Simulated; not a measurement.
in.yaml

```yaml
crystal:
  periodic: [false, false, false]
  atoms:
    - {symbol: Al, position_ang: [-0.015433, -0.009008, 0.374209]}
    - {symbol: Al, position_ang: [-0.016266, -0.025151, -2.313882]}
    - {symbol: H, position_ang: [0.031698, 0.034159, 1.939673]}
basis:
  gaussian: {orbitals: "6-31G*"}
magnetization: {spin_polarized: true, initial_magnetization: 1}
hamiltonian: {xc: {name: PBE0}}
correlation: {method: bccd, electrons: all}
```

```sh
$ dft run in.yaml --threads 1 --pin off --events-out ev --progress --plain --max-ram 2393MiB
```

Task: Roughly how long does this take on 1 thread of AMD EPYC, shared host, and how much host memory?

Result: 15 s wall and 0.19 GiB.

```
362 factors; integrals over basis functions are off by at most 9.8e-4 eV
mean field evaluation 1: about -13200.2401 eV, gradient 5.2e0 eV
mean field evaluation 2: about -13200.2669 eV, gradient 5.1e0 eV
mean field evaluation 4: about -13200.5427 eV, gradient 1.3e0 eV
mean field evaluation 8: about -13200.5712 eV, gradient 3.4e-2 eV
mean field evaluation 16: about -13200.5713 eV, gradient 1.6e-4 eV
mean field evaluation 32: about -13200.5173 eV, gradient 1.9e0 eV
mean field evaluation 64: about -13200.5713 eV, gradient 2.7e-2 eV
mean field evaluation 96: about -13200.5692 eV, gradient 1.0e-1 eV
mean field -13200.57127951 eV, -485.1120468533 hartree, gradient 2.8e-10 eV, S^2 0.756815; 8 other end points of the search recorded, 0 dependent functions left out
reference -13178.57415923 eV, -484.3036675934 hartree; 14, 13 occupied and 26, 27 virtual orbitals, 362 factors
second order -2.95455480 eV of doubles, -0.17315420 eV of singles
cycle   1  -3.54220574 eV  change   -4.2e-1 eV  update   7.5e-2
cycle   2  -3.76401052 eV  change   -2.2e-1 eV  update   3.1e-2
cycle   3  -3.78531787 eV  change   -2.1e-2 eV  update   1.1e-2
cycle   4  -3.78883289 eV  change   -3.5e-3 eV  update   4.7e-3
cycle   5  -3.78962479 eV  change   -7.9e-4 eV  update   2.0e-3
cycle   6  -3.78922723 eV  change    4.0e-4 eV  update   1.0e-3
cycle   7  -3.78921203 eV  change    1.5e-5 eV  update   4.6e-4
cycle   8  -3.78932861 eV  change   -1.2e-4 eV  update   1.8e-4
cycle   9  -3.78930117 eV  change    2.7e-5 eV  update   8.6e-5
cycle  10  -3.78928129 eV  change    2.0e-5 eV  update   4.1e-5
cycle  11  -3.78928863 eV  change   -7.3e-6 eV  update   1.8e-5
Total energy: -13182.36344786 eV, -484.4429213819 hartree
```
